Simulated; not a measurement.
Two isomers of C5H12O: A = `CC(C)CCO`, B = `CCC(C)(C)O`.

Calculated with an electronic-structure code (gas phase, PBE0-D4/def2-TZVP geometries, no zero-point term in ΔE). CBS: MP2 limit from def2 TZ/QZ plus the TZ coupled-cluster correction, frozen cores. Functionals use def2-TZVPP. B3LYP here is the variant with VWN-RPA as its local correlation; programs differ in this. Each species was taken in one conformer, which may not be the lowest.

(1) Which is lower in electronic energy at CCSD(T)/CBS, and by how much? (Best estimate.)

(2) Give E(B) − E(A) in kJ/mol with PBE-D4, CCSD/def2-TZVPP, ωB97M-V, HF/def2-TZVPP, B3LYP-D4, r2SCAN-D4, MP2/def2-TZVPP. (Estimate.)

Largest T1 diagnostic: 0.009.

Answers

(1) The calculation gave: B, by 24.1 kJ/mol.

(2) The program gave: PBE-D4 -20.2, CCSD/def2-TZVPP -21.6, ωB97M-V -23.6, HF/def2-TZVPP -16.1, B3LYP-D4 -20.6, r2SCAN-D4 -24.4, MP2/def2-TZVPP -24.3. None reverses the order clearly.

In def2-TZVPP, CCSD(T) changes the Hartree–Fock value by −6.9 kJ/mol (the triples alone add −1.4 kJ/mol) and MP2 changes it by −8.2 kJ/mol. The D4 term adds −3.3 kJ/mol with B3LYP and −1.7 kJ/mol with PBE0; it sums over pairs of atoms, weighted by their polarisabilities, and B3LYP, whose exchange is more repulsive, gets the larger term.

Wall times of runs on species here (18 atoms): PBE0-D4/def2-TZVPP single point (2 runs), 1.9 to 2.9 s each; CCSD(T)/def2-TZVPP single point (2 runs), 9 to 20 s each. They ran on one NVIDIA H100 GPU, with 2 threads of AMD EPYC 7R13. The hosts and some GPUs were shared, so the times are rough. The program was a development build.
